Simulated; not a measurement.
Job for the program: R-PBE0/def2-TZVPPD on C2H3N (SMILES CC#N) with ghost functions, monomers drawn apart or pushed together. Files ending in .json are basis or fitting sets from the Basis Set Exchange.

Input:
```yaml
crystal:
  periodic: [false, false, false]
  atoms:
    - {symbol: C, position_ang: [0.40266570, 0.74288849, 4.24422647]}
    - {symbol: C, position_ang: [0.17812799, -0.56137383, 3.64374117]}
    - {symbol: N, position_ang: [0.00070286, -1.58666366, 3.15502350]}
    - {symbol: H, position_ang: [-0.38779117, 0.96927964, 4.96024121]}
    - {symbol: H, position_ang: [1.36182905, 0.75891043, 4.76239512]}
    - {symbol: H, position_ang: [0.40617746, 1.50582310, 3.46529333]}
basis:
  gaussian:
    orbitals: def2-TZVPPD.json
    ghost_atoms:
      - {symbol: C, position_ang: [0.00458774, 0.66494609, 0.94823854]}
      - {symbol: O, position_ang: [-0.17767880, 0.06785849, 0.01361153]}
hamiltonian:
  xc: {name: PBE0}
scf: {lower_state_search: off}
```

The head of its log:

```
WARN dft: RAYON_NUM_THREADS=1 ignored (pool sized by the plan → 1); use --threads N
Functional definition: PBE0
these checks for a lower state are left out or cut short: stability, starts, cluster_reference, orbital_swaps, neighbouring_geometries, increment
integrals: 0.12 GiB planned
1042 factors; their error is unknown
mean field: 1.19 GiB planned
mean field evaluation 1: about -3604.2982 eV, gradient 4.9e1 eV
mean field evaluation 2: about -3601.5719 eV, gradient 6.0e1 eV
```

Question: Predict the final total energy.

Answer: -132.6427 hartree.
